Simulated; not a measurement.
One change: `CCCOC` becomes `COCCO`.

PBE0-D4/def2-TZVP geometries, multiplicity 1. Each molecule was computed in one conformer, which needn't be the lowest.

```tsv
property	`CCCOC`
HOMO energy (PBE0/def2-TZVPP) / eV	-7.35
LUMO energy (B3LYP/def2-TZVPP) / eV	0.94
HOMO–LUMO gap (PBE0/def2-TZVPP) / eV	8.64
HOMO–LUMO gap (ωB97M-V/def2-TZVPP) / eV	12.49
HOMO–LUMO gap (B3LYP/def2-TZVPP) / eV	8.07
LUMO energy (ωB97M-V/def2-TZVPP) / eV	2.71
```

What does the change do to each property? (Best estimate.)

The calculation gave: 
```csv
property,`COCCO`,shift
HOMO energy (PBE0/def2-TZVPP) / eV,-7.74,-0.39
LUMO energy (B3LYP/def2-TZVPP) / eV,0.88,-0.06
HOMO–LUMO gap (PBE0/def2-TZVPP) / eV,8.97,0.33
HOMO–LUMO gap (ωB97M-V/def2-TZVPP) / eV,12.88,0.39
HOMO–LUMO gap (B3LYP/def2-TZVPP) / eV,8.40,0.33
LUMO energy (ωB97M-V/def2-TZVPP) / eV,2.71,0.00
```

With PBE0 the HOMO falls by 0.39 eV and the LUMO falls by 0.06 eV, so the gap widens by about 0.33 eV. PBE moves the HOMO by -0.34 eV and ωB97M-V by -0.39 eV.

B3LYP here is the variant with VWN-RPA as its local correlation; programs differ in this.

Positive LUMOs are unbound, so they and the gaps depend on the basis.

Wall-clock times of runs on species here (13 to 15 atoms): PBE0-D4/def2-TZVPP single point (2 runs), 3.2 to 4.1 s each on 2 to 4 threads; PBE0-D4/def2-TZVP vibrational analysis, 3.6 min on 4 threads. They ran on AMD EPYC 7R13 or Arm Neoverse V1. The hosts were shared, and the program was a development build.
